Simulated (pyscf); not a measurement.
PySCF, gas phase, ωB97X-D3(BJ)/def2-SVP geometries.

Q: PBE/def2-TZVP puts the barrier of ethane (H₃C–CH₃) + ZnH• → ethane (H₃C–CH₃) + Zn [singlet] + H atom (H•) (concerted fragmentation; doublet surface; C–H, H–Zn broken, C–H formed) at 48.3 kcal/mol and the reaction energy at +22.2 kcal/mol, from the separated reactants. What do r²SCAN/def2-TZVP, B3LYP-D3(BJ)/def2-TZVP, ωB97M-D3(BJ)/def2-TZVP give on the same structures?

A: r²SCAN: ΔE‡ = 53.9 kcal/mol, ΔE = +27.9 kcal/mol; B3LYP-D3(BJ): ΔE‡ = 53.0 kcal/mol, ΔE = +23.0 kcal/mol; ωB97M-D3(BJ): ΔE‡ = 60.0 kcal/mol, ΔE = +23.7 kcal/mol. PBE's barrier lies under all of them, by 4.7 to 11.7 kcal/mol. Its reaction energy lies under all of them, by 0.8 to 5.7 kcal/mol. The same reactants have a lower exit, to H₃C–ZnH + CH₃• (barrier +51.8 kcal/mol at ωB97M-D3(BJ)/def2-TZVP, against +60.0 kcal/mol here). This saddle is for a hydrogen exchange between ethane and ZnH, and isn't the lowest way to these products: the net change is only ZnH → Zn + H, and ZnH can dissociate directly, with ethane as a spectator and no barrier beyond the reaction energy. Elements up to Kr have no core potential and no relativistic terms here.
